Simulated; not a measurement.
An input meant for Si₂H₃⁻ (charge -1, singlet).

```yaml
crystal:
  periodic: [false, false, false]
  atoms:
    - {symbol: Si, position_ang: [1.649615, 0.100224, 0.445514]}
    - {symbol: Si, position_ang: [-0.331568, -0.166249, -0.441538]}
    - {symbol: H, position_ang: [0.975572, 0.681410, 1.704558]}
    - {symbol: H, position_ang: [-1.707519, 0.136359, 0.100644]}
    - {symbol: H, position_ang: [-0.586100, -0.751745, -1.809187]}
basis:
  gaussian: {orbitals: def2-TZVPP}
total_charge: -1
magnetization: {spin_polarized: true, initial_magnetization: 0}
hamiltonian: {xc: {name: HF}}
correlation: {active_space: {window: {electrons: 2, orbitals: 1}}}
scf: {lower_state_search: light}
output: {forces: true}
```

```sh
$ dft run in.yaml --threads 4 --pin off --events-out ev --progress --plain --max-ram 3916MiB
```

**Question.** Predict how the program answers.

**Answer.** The input was rejected before any iteration.
```
Error: invalid value for `correlation.active_space`: it starts from restricted Hartree–Fock orbitals; set hamiltonian.xc: hf without magnetization.spin_polarized
```

Timing: the run behind this (5 atoms in its input) lasted 0.05 s of wall time on 4 threads of AMD EPYC 7B13. The host was shared with other jobs. The program was a development build.
